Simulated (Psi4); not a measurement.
# [H5N2]+ (SMILES N[NH3+]), run twice

Wanted: the energy of [H5N2]+, CCSD(T)/6-311+G** (sfX2C, density fitting, density fitting for correlation).

Program for the calculation: Psi4 1.11.

**1. Starting point**

[H5N2]+: 7 atoms, total charge +1, spin state singlet. As SMILES, `N[NH3+]`. Geometry: relaxed at GFN2-xTB.

Bond lengths: N1–N2 1.428 Å, N1–H3 1.016 Å, N1–H4 1.016 Å, N2–H5 1.036 Å, N2–H6 1.036 Å, N2–H7 1.042 Å. Angles: N1–N2–H5 108.0°, N1–N2–H6 108.0°, N1–N2–H7 116.6°, N2–N1–H3 112.3°, N2–N1–H4 112.3°, H5–N2–H6 106.9°, H5–N2–H7 108.4°, H6–N2–H7 108.4°, H3–N1–H4 109.8°.

**2. The input as first written**

job.py

```python
import psi4

psi4.set_memory(1600000000)
psi4.set_num_threads(1)
psi4.core.set_output_file('h5n2.out', False)

geom = psi4.geometry("""
1 2
N     -0.438190    -0.751510     0.037660
N      0.122150     0.559720    -0.036280
H     -0.219510    -1.215240     0.914850
H     -0.152390    -1.337080    -0.741980
H     -0.205920     0.998530    -0.915880
H     -0.267800     1.119300     0.743960
H      1.161650     0.626280    -0.002340
""")

options = {'basis': '6-311+G**', 'freeze_core': True, 'scf_type': 'df', 'cc_type': 'df', 'relativistic': 'x2c'}
psi4.set_options(options)

E = psi4.energy('ccsd(t)')
print(f'ccsd(t) energy: {E:.10f} Eh')
for k, v in sorted(psi4.core.scalar_variables().items()):
    print(f'{k:45s} {v:18.10f}')
```

Command:

```sh
$ python job.py
```

stdout:

```text
qcelemental.exceptions.ValidationError: Inconsistent or unspecified chg/mult: sys chg: None, frag chg: [1.0], sys mult: None, frag mult: [2]
```

Run time: 1.3 s. Hardware: 1 thread of AMD EPYC 7B13 (Zen 3), shared host; peak memory 0.13 GiB.

**3. Reading the log**

The input was rejected.

The telling line is `qcelemental.exceptions.ValidationError: Inconsistent or unspecified chg/mult: sys chg: None, frag chg: [1.0], sys mult: None, frag mult: [2]`. What is wrong: the spin state typed doesn't suit the molecule. To mend it: multiplicity 1 in place of 2.

**4. Second attempt**

calc.py

```python
import psi4

psi4.set_memory(1600000000)
psi4.set_num_threads(1)
psi4.core.set_output_file('run.log', False)

molecule = psi4.geometry("""
1 1
N     -0.438190    -0.751510     0.037660
N      0.122150     0.559720    -0.036280
H     -0.219510    -1.215240     0.914850
H     -0.152390    -1.337080    -0.741980
H     -0.205920     0.998530    -0.915880
H     -0.267800     1.119300     0.743960
H      1.161650     0.626280    -0.002340
""")

psi4.set_options({
    'basis': '6-311+G**',
    'freeze_core': True,
    'scf_type': 'df',
    'cc_type': 'df',
    'relativistic': 'x2c',
})

energy_value, wavefunction = psi4.energy("ccsd(t)", return_wfn=True)
print(f'total energy {energy_value:.8f} hartree = {energy_value * 27.211386:.5f} eV')
```

Command:

```sh
$ python calc.py
```

run.log:

```text
Relativistic analytic gradients are not implemented yet, re-routing to finite differences.
    For method 'CCSD(T)', SCF Algorithm Type (re)set to DISK_DF.

   => Loading Basis Set <=

    Name: 6-311+G**
    Role: ORBITAL
    Keyword: BASIS

         ---------------------------------------------------------
                                   SCF
                              RHF Reference
                        1 Threads,   1525 MiB Core
         ---------------------------------------------------------

  ==> Geometry <==

    Molecular point group: c1
    Full point group: C1

    Geometry (in Angstrom), charge = 1, multiplicity = 1:

[... 94 lines left out ...]
    WARNING: The X2C and Dirac Hamiltonians have substatially different eigenvalues!
[... 25 lines left out ...]
   @DF-RHF iter   3:  -111.61577030466611   -8.60094e-03   5.82192e-04 ADIIS/DIIS
[... 4 lines left out ...]
   @DF-RHF iter   8:  -111.61698233479576   -1.51634e-07   8.02695e-07 DIIS
[... 24 lines left out ...]
    Final Occupation by Irrep:
[... 12 lines left out ...]
    Total Energy =                       -111.6169823416238955
[... 87 lines left out ...]
        r_convergence:                  1.000e-07
[... 23 lines left out ...]
        MP2 correlation energy:              -0.372295606356
[... 5 lines left out ...]
      * CCSD total energy:                 -112.013585100824
[... 9 lines left out ...]
	total time  =          9 seconds =       0.15 minutes

        *******************************************************
        *                                                     *
        *                      CCSD(T)                        *
        *                                                     *
        *******************************************************

        Using low-memory algorithm.

        num_threads:                      1
        available memory:        1525.88 mb
        memory requirements:        3.35 mb

        Number of abc combinations: 47905

        Computing (T) correction...

        % complete  total time
              10.0         0 s
              20.0         1 s
              30.0         1 s
              40.0         2 s
              50.0         2 s
              60.0         2 s
              70.0         3 s
              80.0         3 s
              90.0         4 s

        (T) energy                            -0.011250798765

        CCSD(T) correlation energy            -0.407853557965
      * CCSD(T) total energy                -112.024835899589

	total time  =          4 seconds =       0.07 minutes

	total time  =          4 seconds =       0.07 minutes
```

Standard output:

```text
total energy -112.02483590 hartree = -3048.35105 eV
```

Wall time 16 s (1 thread of AMD EPYC 7B13 (Zen 3), shared host); peak memory 0.22 GiB.

**5. What came out**

At CCSD(T)/6-311+G** (sfX2C, density fitting, density fitting for correlation):

| quantity | value |
| --- | --- |
| total energy | -112.02484 Eh |
| HOMO energy (Hartree–Fock orbitals) | -18.33 eV |
| LUMO energy (Hartree–Fock orbitals) | -3.04 eV |
| HOMO–LUMO gap (Hartree–Fock orbitals) | 15.30 eV |
| correlation energy (2 core orbitals frozen) | -407.9 mEh |
| (T) correction | -11.25 mEh |
| T1 diagnostic | 0.007 |

What this shows: The triples make up 2.8 % of the correlation energy.
